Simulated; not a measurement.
Input file:

```yaml
crystal:
  periodic: [false, false, false]
  atoms:
    - {symbol: P, position_ang: [0.000000, 0.000000, 0.000000]}
    - {symbol: P, position_ang: [0.000000, 0.000000, 2.055800]}
basis:
  gaussian: {orbitals: 6-31G}
magnetization: {spin_polarized: false, initial_magnetization: 4}
correlation: {method: fic_mrcisd_q, electrons: outside_noble_gas, active_space: {window: {electrons: 6, orbitals: 6}, states: [{multiplicity: 5, weights: [1, 1]}], root: 2}}
scf: {lower_state_search: full}
```

```sh
$ dft run in.yaml --threads 1 --pin off --events-out ev --progress --plain --max-ram 2393MiB
```

What does the program do with this input?

Refused. The input was made wrong on purpose (root beyond the states), so the run isn't a sound calculation of what was asked.
```
Error: the active space averages no state 2, counted from zero
```

Time and hardware: the run behind this (2 atoms in its input) lasted 0.03 s of wall time on one thread of Arm Neoverse V2. The host was shared, and the program was a development build.
